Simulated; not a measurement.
Reactions of `CC=C(N)O`.

Computed with an electronic-structure code on PBE0-D4/def2-TZVP structures; ΔE is electronic, products minus reactants. CCSD(T)/CBS adds triple-zeta CCSD(T) − MP2 to the extrapolated MP2 energy (def2 sets, frozen cores). This one scheme is used for every species. Double bonds are as drawn, so ΔE can hold a change between cis and trans. DFT in def2-TZVPP. B3LYP here is the variant with VWN-RPA as its local correlation; programs differ in this. Each species was taken in one conformer, which may not be the lowest.

| reaction | CCSD(T)/CBS(def2) (kJ/mol) |
| --- | --- |
| `C/C=C(\N)O` → `NCC1CO1` | 96 |
| `C/C=C(\N)O` + H₂O → `CC=C(O)O` + NH₃ | 11 |
| `C/C=C(\N)O` + `NCCN` → `CNCCN` + `C=C(N)O` | ? |
| `C/C=C(\N)O` → `CN(C)C=O` | -36 |

Problem. Fill in the missing values. (Estimate.)

Solution. Computed: `C/C=C(\N)O` + `NCCN` → `CNCCN` + `C=C(N)O`: +22.3 kJ/mol.

Largest T1 diagnostic: 0.014, for `CN(C)C=O`.

Wall-clock times of runs on species here: CCSD(T)/def2-TZVPP single point (9 runs), 0.3 s to 15 min each. They ran on 2 to 4 threads of various AMD EPYC and Arm Neoverse processors (where recorded). Some shared hosts; development build.
